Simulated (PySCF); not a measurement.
Problem. Write a Z-matrix for `Cc1ccco1` as optimised with PBE0-D3(BJ)/def2-SVP.

Solution. 
Z-matrix in Å and degrees, rows numbered from 1:
```
C 
C   1  1.4811
C   2  1.3663  1  133.36
C   3  1.4315  2  106.41  1  -179.93
C   4  1.3612  3  105.77  2     0.09
O   5  1.3502  4  110.32  3    -0.18
H   1  1.1018  2  111.35  3  -120.37
H   1  1.1019  2  111.36  3   119.78
H   1  1.0975  2  109.94  3    -0.27
H   3  1.0878  2  126.08  1     0.10
H   4  1.0878  3  127.61  2   179.95
H   5  1.0868  4  133.44  3   179.90
```

The C–C distances run from 1.361 Å (C4–C5, aromatic) to 1.481 Å (C1–C2, drawn single), a spread of 0.120 Å. The 5-membered ring C2–C3–C4–C5–O6 has internal angles of 105.8° to 110.3° (sum 540°, against 540° for a flat polygon); it is planar, 0.00 Å rms from its mean plane, widest ring torsion 0°. The 6 heavy atoms lie in one plane (0.001 Å rms). O6 (furan-type oxygen) is bent (angle 108.0°).

Computed, not measured: PBE0-D3(BJ)/def2-SVP geometry optimisation, gas phase in PySCF 2.14.0.

Point group: Cs (tolerance 0.08 Å). Whether it is a minimum is left open (no frequencies).

Hardware: Intel Xeon at 2.30 GHz, one thread, no GPU, shared host with 24 logical CPUs at a one-minute load of 13. Cost: 37 s of wall time, 0.49 GiB resident at most. That covers the optimisation of the geometry.
